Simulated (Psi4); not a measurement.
# CH3LiS (SMILES [Li][S]C) at HF/def2-QZVPP (density fitting, sweep point 6), part 2 of 2

Psi4 1.11.

## 3. The doublet cation

File ch3lis.in:

```
memory 1.6 GB

molecule m {
  1 2
  Li    -0.494400    -2.350700     1.017300
  S     -1.086700    -0.738300    -0.248500
  C      0.207600     0.544000    -0.201600
  H      1.180800     0.155200    -0.507000
  H     -0.067000     1.338000    -0.897700
  H      0.301800     0.987700     0.791300
  symmetry c1
}

set basis def2-QZVPP
set reference uhf
set puream true
set scf_type df
set maxiter 150

energy('hf')
print_variables()
```

Started as:

```
$ psi4 -i ch3lis.in -o ch3lis.out -n 1
```

ch3lis.out:

```text
Psi4 1.11 release

   => Loading Basis Set <=

    Name: DEF2-QZVPP
    Role: ORBITAL
    Keyword: BASIS

         ---------------------------------------------------------
                                   SCF
                              UHF Reference
                        1 Threads,   1525 MiB Core
         ---------------------------------------------------------

  ==> Geometry <==

    Molecular point group: c1
    Full point group: C1

    Geometry (in Angstrom), charge = 1, multiplicity = 2:

       Center              X                  Y                   Z               Mass
    ------------   -----------------  -----------------  -----------------  -----------------
         LI           0.140554651630    -1.775467730751     1.088489945231     7.016003436600
         S           -0.451745348370    -0.163067730751    -0.177310054769    31.972071174400
         C            0.842554651630     1.119232269249    -0.130410054769    12.000000000000
         H            1.815754651630     0.730432269249    -0.435810054769     1.007825032230
         H            0.567954651630     1.913232269249    -0.826510054769     1.007825032230
         H            0.936754651630     1.562932269249     0.862489945231     1.007825032230

  Running in c1 symmetry.

  Rotational constants: A =      0.86399  B =      0.29252  C =      0.22791 [cm^-1]
  Rotational constants: A =  25901.84861  B =   8769.39244  C =   6832.65342 [MHz]
  Nuclear repulsion =   64.113171438526038

  Charge       = 1
  Multiplicity = 2
  Electrons    = 27
  Nalpha       = 14
  Nbeta        = 13

  ==> Algorithm <==

  SCF Algorithm Type is DF.
  DIIS enabled.
  MOM disabled.
  Fractional occupation disabled.
  Guess Type is SAD.
  Energy threshold   = 1.00e-06
  Density threshold  = 1.00e-06
  Integral threshold = 1.00e-12

  ==> Primary Basis <==

  Basis Set: DEF2-QZVPP
    Blend: DEF2-QZVPP
    Number of shells: 82
    Number of basis functions: 252
    Number of Cartesian functions: 303
    Spherical Harmonics?: true
    Max angular momentum: 4

   => Loading Basis Set <=

    Name: (DEF2-QZVPP AUX)
    Role: JKFIT
    Keyword: DF_BASIS_SCF

  ==> Integral Setup <==

  DFHelper Memory: AOs need 0.157 GiB; user supplied 1.118 GiB.
  SCF_SUBTYPE=INCORE selected. In-core MEM_DF algorithm will be used.
  Using in-core AOs.

  ==> MemDFJK: Density-Fitted J/K Matrices <==

    J tasked:                   Yes
    K tasked:                   Yes
    wK tasked:                   No
    Memory [MiB]:              1144
    Algorithm:                 Core
    Schwarz Cutoff:           1E-12
    Mask sparsity (%):       1.5432
    Fitting Condition:        1E-10

   => Auxiliary Basis Set <=

  Basis Set: (DEF2-QZVPP AUX)
    Blend: DEF2-UNIVERSAL-JKFIT
    Number of shells: 98
    Number of basis functions: 308
    Number of Cartesian functions: 364
    Spherical Harmonics?: true
    Max angular momentum: 4

  Minimum eigenvalue in the overlap matrix is 1.1770413533E-04.
  Reciprocal condition number of the overlap matrix is 1.2721055339E-05.
    Using symmetric orthogonalization.

  ==> Pre-Iterations <==

  SCF Guess: Superposition of Atomic Densities via on-the-fly atomic UHF (no occupation information).

   -------------------------
    Irrep   Nso     Nmo
   -------------------------
     A        252     252
   -------------------------
    Total     252     252
   -------------------------

  ==> Iterations <==

                           Total Energy        Delta E     RMS |[F,P]|

   @DF-UHF iter SAD:  -443.95952468006357   -4.43960e+02   0.00000e+00
   @DF-UHF iter   1:  -444.37147665512242   -4.11952e-01   1.24251e-03 DIIS/ADIIS
   @DF-UHF iter   2:  -444.42181240810862   -5.03358e-02   3.96056e-04 DIIS/ADIIS
   @DF-UHF iter   3:  -444.42940513854523   -7.59273e-03   1.58084e-04 DIIS/ADIIS
   @DF-UHF iter   4:  -444.43153469357441   -2.12956e-03   6.20477e-05 DIIS
   @DF-UHF iter   5:  -444.43184833372288   -3.13640e-04   1.95953e-05 DIIS
   @DF-UHF iter   6:  -444.43189408357938   -4.57499e-05   5.85520e-06 DIIS
   @DF-UHF iter   7:  -444.43189791964323   -3.83606e-06   1.89249e-06 DIIS
   @DF-UHF iter   8:  -444.43189835370083   -4.34058e-07   8.65326e-07 DIIS
  Energy and wave function converged.

  ==> Post-Iterations <==

   @Spin Contamination Metric:   1.468641617E-02
   @S^2 Expected:                7.500000000E-01
   @S^2 Observed:                7.646864162E-01
   @S   Expected:                5.000000000E-01
   @S   Observed:                5.000000000E-01

    Orbital Energies [Eh]
    ---------------------

    Alpha Occupied:

       1A    -92.183146     2A    -11.438569     3A     -9.185075
       4A     -6.881404     5A     -6.862650     6A     -6.861667
       7A     -2.690941     8A     -1.241073     9A     -1.057924
      10A     -0.783187    11A     -0.769899    12A     -0.699866
      13A     -0.640418    14A     -0.599919

    Alpha Virtual:

      15A     -0.146177    16A     -0.104984    17A     -0.096829
      18A     -0.072281    19A     -0.042331    20A     -0.030596
      21A     -0.027931    22A     -0.017187    23A      0.016416
      24A      0.025555    25A      0.028111    26A      0.044218
      27A      0.057733    28A      0.061794    29A      0.081946
      30A      0.086787    31A      0.104150    32A      0.105165
      33A      0.118662    34A      0.136218    35A      0.151895
      36A      0.169538    37A      0.181330    38A      0.220664
      39A      0.227114    40A      0.238819    41A      0.250604
      42A      0.263004    43A      0.289712    44A      0.291248
      45A      0.336498    46A      0.355780    47A      0.358697
      48A      0.367300    49A      0.373464    50A      0.387022
      51A      0.411616    52A      0.468890    53A      0.494986
      54A      0.508649    55A      0.510642    56A      0.523266
      57A      0.555472    58A      0.561889    59A      0.568827
      60A      0.606300    61A      0.615249    62A      0.632632
      63A      0.667263    64A      0.677322    65A      0.693909
      66A      0.742965    67A      0.747707    68A      0.774609
      69A      0.796589    70A      0.803652    71A      0.820311
      72A      0.880066    73A      0.895734    74A      0.929998
      75A      0.947441    76A      0.984786    77A      0.989008
      78A      0.999056    79A      1.045747    80A      1.063801
      81A      1.074676    82A      1.096192    83A      1.146651
      84A      1.153806    85A      1.187327    86A      1.188594
      87A      1.237987    88A      1.273555    89A      1.291598
      90A      1.349231    91A      1.373496    92A      1.415047
      93A      1.424283    94A      1.437603    95A      1.486856
      96A      1.616047    97A      1.634343    98A      1.708004
      99A      1.853143   100A      1.870475   101A      1.942047
     102A      1.944340   103A      1.972544   104A      2.020140
     105A      2.037150   106A      2.091717   107A      2.109173
     108A      2.146214   109A      2.208513   110A      2.242015
     111A      2.267165   112A      2.292899   113A      2.326770
     114A      2.329205   115A      2.382190   116A      2.509295
     117A      2.526026   118A      2.638239   119A      2.651656
     120A      2.663076   121A      2.778785   122A      2.789852
     123A      2.806015   124A      2.830549   125A      2.863851
     126A      2.872463   127A      2.879593   128A      2.924237
     129A      2.931910   130A      2.989101   131A      3.010942
     132A      3.041002   133A      3.095651   134A      3.097942
     135A      3.108319   136A      3.171204   137A      3.196289
     138A      3.215334   139A      3.277265   140A      3.378435
     141A      3.390159   142A      3.411805   143A      3.440001
     144A      3.479967   145A      3.503014   146A      3.528849
     147A      3.553221   148A      3.573694   149A      3.576225
     150A      3.686797   151A      3.716216   152A      3.755485
     153A      3.784213   154A      3.831387   155A      3.921625
     156A      3.944674   157A      3.956531   158A      4.042088
     159A      4.058819   160A      4.087518   161A      4.134007
     162A      4.336746   163A      4.378941   164A      4.854425
     165A      5.458710   166A      5.465690   167A      5.553993
     168A      5.794253   169A      5.802632   170A      5.931387
     171A      5.950037   172A      5.962749   173A      5.976632
     174A      5.986850   175A      6.017032   176A      6.060566
     177A      6.088497   178A      6.199354   179A      6.212691
     180A      6.251044   181A      6.321161   182A      6.335606
     183A      6.382887   184A      6.414861   185A      6.524309
     186A      6.543146   187A      6.659826   188A      6.700570
     189A      6.736907   190A      6.763101   191A      6.843979
     192A      6.933601   193A      6.943808   194A      7.166274
     195A      7.172875   196A      7.288592   197A      7.511945
     198A      7.549345   199A      7.554872   200A      7.611707
     201A      7.613027   202A      7.729621   203A      7.800140
     204A      7.816175   205A      7.832140   206A      7.897938
     207A      7.904793   208A      7.916420   209A      7.946071
     210A      7.947172   211A      8.283166   212A      8.497651
     213A      8.498592   214A      8.512928   215A      8.519350
     216A      8.544743   217A      8.547453   218A      8.573783
     219A      8.578534   220A      8.650566   221A      8.766927
     222A      8.985239   223A      9.011479   224A      9.032165
     225A      9.076571   226A      9.085466   227A      9.138506
     228A      9.150019   229A      9.293458   230A      9.353934
     231A      9.728451   232A      9.839632   233A      9.893310
     234A      9.943516   235A     10.048257   236A     10.062533
     237A     10.080218   238A     10.263384   239A     10.450824
     240A     10.459070   241A     10.715533   242A     11.941477
     243A     11.995078   244A     13.348476   245A     25.205129
     246A     29.576943   247A     29.786852   248A     29.880108
     249A     30.234953   250A     85.509487   251A    150.235410
     252A    455.224292

    Beta Occupied:

       1A    -92.173306     2A    -11.439608     3A     -9.175040
       4A     -6.857006     5A     -6.856380     6A     -6.839707
       7A     -2.691685     8A     -1.198706     9A     -1.000384
      10A     -0.766496    11A     -0.754626    12A     -0.687902
      13A     -0.582140

    Beta Virtual:

      14A     -0.187472    15A     -0.145396    16A     -0.103964
      17A     -0.084594    18A     -0.070772    19A     -0.041859
      20A     -0.029419    21A     -0.022001    22A     -0.011229
      23A      0.022377    24A      0.027142    25A      0.032267
      26A      0.045922    27A      0.061443    28A      0.068245
      29A      0.086972    30A      0.088509    31A      0.111236
      32A      0.121304    33A      0.125838    34A      0.143927
      35A      0.169975    36A      0.177867    37A      0.186404
      38A      0.233380    39A      0.236222    40A      0.246603
      41A      0.270059    42A      0.275479    43A      0.294788
      44A      0.300237    45A      0.354093    46A      0.356997
      47A      0.368930    48A      0.370289    49A      0.391049
      50A      0.393908    51A      0.416111    52A      0.479443
      53A      0.501668    54A      0.511820    55A      0.515689
      56A      0.526047    57A      0.559433    58A      0.566542
      59A      0.571863    60A      0.615289    61A      0.619768
      62A      0.636012    63A      0.669975    64A      0.686127
      65A      0.698599    66A      0.747483    67A      0.760160
      68A      0.776209    69A      0.802277    70A      0.807824
      71A      0.824367    72A      0.883080    73A      0.913871
      74A      0.940701    75A      0.949982    76A      0.995491
      77A      1.001777    78A      1.012922    79A      1.056529
      80A      1.085665    81A      1.091269    82A      1.131397
      83A      1.159958    84A      1.177875    85A      1.192988
      86A      1.212320    87A      1.243848    88A      1.278125
      89A      1.296651    90A      1.365634    91A      1.381895
      92A      1.424555    93A      1.438563    94A      1.442970
      95A      1.493319    96A      1.631185    97A      1.642869
      98A      1.708992    99A      1.855892   100A      1.873392
     101A      1.945460   102A      1.946757   103A      1.972971
     104A      2.023047   105A      2.039937   106A      2.094656
     107A      2.110108   108A      2.147655   109A      2.210148
     110A      2.243395   111A      2.269440   112A      2.297574
     113A      2.333633   114A      2.334875   115A      2.382909
     116A      2.512220   117A      2.527723   118A      2.640186
     119A      2.653551   120A      2.664364   121A      2.787989
     122A      2.797257   123A      2.813340   124A      2.832448
     125A      2.868956   126A      2.881783   127A      2.882185
     128A      2.934056   129A      2.939671   130A      3.001317
     131A      3.020035   132A      3.047332   133A      3.103629
     134A      3.118452   135A      3.125849   136A      3.175157
     137A      3.199963   138A      3.222936   139A      3.283187
     140A      3.383109   141A      3.402995   142A      3.440198
     143A      3.454295   144A      3.486056   145A      3.517767
     146A      3.543026   147A      3.561999   148A      3.578434
     149A      3.591702   150A      3.688511   151A      3.721911
     152A      3.769809   153A      3.785921   154A      3.861698
     155A      3.922823   156A      3.948479   157A      3.956812
     158A      4.044335   159A      4.063865   160A      4.089000
     161A      4.138386   162A      4.338890   163A      4.379039
     164A      4.855891   165A      5.458665   166A      5.465910
     167A      5.553906   168A      5.794844   169A      5.802239
     170A      5.931585   171A      5.950208   172A      5.963025
     173A      5.976389   174A      5.986719   175A      6.017328
     176A      6.060323   177A      6.088565   178A      6.199976
     179A      6.212530   180A      6.251215   181A      6.321736
     182A      6.335882   183A      6.383404   184A      6.414842
     185A      6.524440   186A      6.543138   187A      6.659763
     188A      6.701509   189A      6.736846   190A      6.763184
     191A      6.843969   192A      6.933287   193A      6.943274
     194A      7.166151   195A      7.173502   196A      7.288433
     197A      7.517861   198A      7.549937   199A      7.555684
     200A      7.612276   201A      7.613772   202A      7.734000
     203A      7.800955   204A      7.816478   205A      7.832821
     206A      7.899706   207A      7.905184   208A      7.917167
     209A      7.946465   210A      7.947372   211A      8.283839
     212A      8.498568   213A      8.499441   214A      8.514032
     215A      8.520002   216A      8.545861   217A      8.548065
     218A      8.574706   219A      8.579087   220A      8.651621
     221A      8.767998   222A      8.987661   223A      9.012409
     224A      9.033074   225A      9.077047   226A      9.086116
     227A      9.148006   228A      9.159022   229A      9.302568
     230A      9.355561   231A      9.731371   232A      9.839581
     233A      9.894448   234A      9.943886   235A     10.048679
     236A     10.062845   237A     10.080392   238A     10.264262
     239A     10.451126   240A     10.459187   241A     10.715967
     242A     11.942053   243A     11.995221   244A     13.348551
     245A     25.212241   246A     29.576993   247A     29.815525
     248A     29.883861   249A     30.238507   250A     85.514827
     251A    150.235229   252A    455.226551

    Final Occupation by Irrep:
              A
    DOCC [    13 ]
    SOCC [     1 ]
    NA   [    14 ]
    NB   [    13 ]

  @DF-UHF Final Energy:  -444.43189835370083

   => Energetics <=

    Nuclear Repulsion Energy =             64.1131714385260381
    One-Electron Energy =                -734.1711981727064540
    Two-Electron Energy =                 225.6261283804795994
    Total Energy =                       -444.4318983537008307

  UHF NO Occupations:
  HONO-2 :   12  A 1.9994332
  HONO-1 :   13  A 1.9939954
  HONO-0 :   14  A 1.0000000
  LUNO+0 :   15  A 0.0060046
  LUNO+1 :   16  A 0.0005668
  LUNO+2 :   17  A 0.0004611
  LUNO+3 :   18  A 0.0002870

Computation Completed

Properties will be evaluated at   0.000000,   0.000000,   0.000000 [a0]

Properties computed using the SCF density matrix

 Multipole Moments:

 ------------------------------------------------------------------------------------
     Multipole            Electronic (a.u.)      Nuclear  (a.u.)        Total (a.u.)
 ------------------------------------------------------------------------------------

 L = 1.  Multiply by 2.5417464519 to convert [e a0] to [Debye]
 Dipole X            :         -2.1955709            2.9659823            0.7704114
 Dipole Y            :         -7.6054305            5.6436738           -1.9617567
 Dipole Z            :          2.9963661           -1.4244407            1.5719254
 Magnitude           :                                                    2.6292532

 ------------------------------------------------------------------------------------

	total time  =          3 seconds =       0.05 minutes

  Variable Map:
  ----------------------------------------------------------------------------
  "CURRENT ENERGY"           =>    -444.431898353701
  "CURRENT REFERENCE ENERGY" =>    -444.431898353701
  "DD SOLVATION ENERGY"      =>       0.000000000000
  "HF KINETIC ENERGY"        =>     444.470566469185
  "HF POTENTIAL ENERGY"      =>    -888.902464822886
  "HF TOTAL ENERGY"          =>    -444.431898353701
  "HF VIRIAL RATIO"          =>       1.999913001853
  "NUCLEAR REPULSION ENERGY" =>      64.113171438526
  "ONE-ELECTRON ENERGY"      =>    -734.171198172706
  "PCM POLARIZATION ENERGY"  =>       0.000000000000
  "PE ENERGY"                =>       0.000000000000
  "SCF ITERATION ENERGY"     =>    -444.431898353701
  "SCF ITERATIONS"           =>       8.000000000000
  "SCF TOTAL ENERGY"         =>    -444.431898353701
  "TWO-ELECTRON ENERGY"      =>     225.626128380480

  Array Variable Map:
  ----------------------------------------------------------------------------
  "CURRENT DIPOLE"           =>       0.770411377845 ... 1.571925425902 1 by 3
  "SCF DIPOLE"               =>       0.770411377845 ... 1.571925425902 1 by 3
  "SCF TOTAL ENERGIES"       =>    -443.959524680064 ... -444.431898353701 1 by 9

    Psi4 run time: 0:00:03.15
```

It took 4.2 s on 1 thread of Intel Xeon 6975P-C (Granite Rapids), shared host; peak memory 0.4 GiB.

## 4. What came out

This closing draws on all 2 parts.

Level: HF/def2-QZVPP (density fitting, sweep point 6).

| quantity | value |
| --- | --- |
| singlet CH3LiS: total energy | -444.66133 Eh |
| singlet CH3LiS: dipole moment | 6.90 D |
| singlet CH3LiS: HOMO energy | -7.71 eV |
| singlet CH3LiS: LUMO energy | -0.26 eV |
| singlet CH3LiS: HOMO–LUMO gap | 7.45 eV |
| doublet cation: total energy | -444.43190 Eh |
| doublet cation: HOMO energy (highest over α and β) | -15.84 eV |
| doublet cation: LUMO energy (lowest over α and β) | -5.10 eV |
| doublet cation: ⟨S²⟩ | 0.765 |
| vertical ionisation energy (to the doublet cation) | 6.243 eV |

The vertical ionisation energy comes to 6.24 eV (602 kJ/mol). The negative HOMO energy of the first species, 7.71 eV, lies 1.47 eV above that difference.
